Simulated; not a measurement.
The input, for the program:

```yaml
crystal:
  periodic: [false, false, false]
  atoms:
    - {symbol: Na, position_ang: [0.000000, 0.000000, 0.000000]}
    - {symbol: Mg, position_ang: [0.000000, 0.000000, 3.241700]}
basis:
  gaussian: {orbitals: STO-3G}
total_charge: -1
magnetization: {spin_polarized: false, initial_magnetization: 4}
correlation: {method: fic_mrcisd_q, electrons: all, active_space: {window: {electrons: 6, orbitals: 6}}}
```

```sh
$ dft run in.yaml --threads 1 --pin off --events-out ev --progress --plain --max-ram 2393MiB
```

Output:

```
165 factors; integrals over basis functions are off by at most 2.6e-4 eV
mean field evaluation 1: about -9684.3355 eV, gradient 5.1e0 eV
mean field evaluation 2: about -9685.9689 eV, gradient 5.1e0 eV
mean field evaluation 4: about -9686.2534 eV, gradient 4.2e-1 eV
mean field evaluation 8: about -9686.2593 eV, gradient 1.0e-4 eV
mean field evaluation 16: about -9685.4773 eV, gradient 5.7e0 eV
mean field evaluation 32: about -9685.6605 eV, gradient 1.4e-4 eV
mean field evaluation 64: about -9686.2587 eV, gradient 2.5e-1 eV
mean field -9686.25932767 eV, -355.9634647095 hartree, gradient 2.4e-6 eV, S^2 6.000000; 9 other end points of the search recorded, 0 dependent functions left out
reference -9686.25932767 eV, -355.9634647095 hartree; 14, 10 occupied and 4, 8 virtual orbitals, 165 factors
state -9686.38486627 eV, -355.9680781680 hartree
contracted CI cycle   1: correlation 0.00000000 eV, 0.0000000000 hartree, residual 1.26e1 eV
contracted CI cycle   2: correlation -1.31387878 eV, -0.0482841544 hartree, residual 1.70e0 eV
contracted CI cycle   3: correlation -1.36060729 eV, -0.0500013955 hartree, residual 2.27e-1 eV
contracted CI cycle   4: correlation -1.36129516 eV, -0.0500266743 hartree, residual 6.06e-2 eV
contracted CI cycle   5: correlation -1.36137513 eV, -0.0500296134 hartree, residual 2.45e-2 eV
contracted CI cycle   6: correlation -1.36138342 eV, -0.0500299179 hartree, residual 7.31e-3 eV
contracted CI cycle   7: correlation -1.36138420 eV, -0.0500299464 hartree, residual 2.00e-3 eV
state -9686.38486627 eV, -355.9680781680 hartree; corrected -9687.76440466 eV, -356.0187752686 hartree
Total energy: -9687.76440466 eV, -356.0187752686 hartree
```

Ran on 1 thread of Arm Neoverse V2, shared host: 1.3 s wall, 0.19 GiB peak host memory.
